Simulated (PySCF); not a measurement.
Compound: C5H7F.
Z-matrix (Å and degrees, GFN2-xTB geometry), rows numbered from 1:
```
C 
C   1  1.5186
C   2  1.5110  1  117.54
C   3  1.3295  2   94.88  1  -120.59
C   4  1.5050  3   93.67  2     2.92
F   5  1.3740  2  115.42  1  -121.38
H   1  1.0875  2  110.15  3   -71.87
H   1  1.0876  2  110.40  3   168.27
H   1  1.0880  2  110.42  3    47.98
H   2  1.0918  1  110.67  3   132.30
H   3  1.0739  2  130.95  1    58.31
H   4  1.0732  3  135.29  2  -177.13
H   5  1.0940  2  115.24  1     3.75
```

Computed, not measured: TDDFT PBE0/def2-SVPD, vertical, gas phase, core orbitals frozen in the response in PySCF 2.14.0, density-fitted response routines.

Kohn–Sham orbitals with the atoms that hold most of them (Löwdin shares over 4%, at most four atoms; ? is withheld):

| orbital | ε (eV) | atoms |
| --- | --- | --- |
| HOMO-3 | -10.02 | F6 15%, C1 15%, C3 15%, C2 13% |
| HOMO-2 | -8.92 | F6 22%, C2 17%, C5 17%, C3 15% |
| HOMO-1 | -8.82 | C5 21%, F6 19%, C2 18%, C4 16% |
| HOMO | -7.78 | ? |
| LUMO | ? | ? |
| LUMO+1 | 0.96 | C1 24%, C3 16%, H7 11%, H11 9% |
| LUMO+2 | 1.41 | C4 20%, H12 15%, H13 15%, C5 13% |

Give the leading atoms of the LUMO.

C3 (bonded to 2 C and H) 34%; C4 (bonded to 2 C and H) 30%; H11 (bonded to C) 6%; C5 (bonded to 2 C, F and H) 6%. By element: carbon 71% or more, hydrogen 6% or more.

Which atoms hold the HOMO, and with what shares?

C4 (bonded to 2 C and H) 34%; C3 (bonded to 2 C and H) 31%; C2 (bonded to 3 C and H) 9%; C5 (bonded to 2 C, F and H) 6%.

What is the LUMO energy, and the HOMO–LUMO gap?

ε(LUMO) = -0.25 eV; the gap is 7.54 eV (0.2769 hartree).

The HOMO–LUMO gap is 7.54 eV. Where does the response calculation put the lowest singlet, and from which orbitals?

S1 is at 6.81 eV (f = 0.080), 0.72 eV below the gap, made of HOMO→LUMO (59%), HOMO-1→LUMO (35%). Without the coupling terms of the response equations the lowest excitation would equal the gap.

Next come S2 at 6.93 eV (f 0.019), HOMO-2→LUMO (48%), HOMO-1→LUMO (39%), HOMO→LUMO (10%); S3 at 7.18 eV (f 0.073), HOMO-2→LUMO (46%), HOMO→LUMO (26%), HOMO-1→LUMO (24%); S4 at 7.61 eV (f 0.024), HOMO→LUMO+1 (89%); S5 at 8.01 eV (f 0.033), HOMO→LUMO+2 (89%).

Hardware: one thread, Arm Neoverse V1 (aarch64), on a shared host. Cost: 30 s of wall time, 0.74 GiB resident at most.
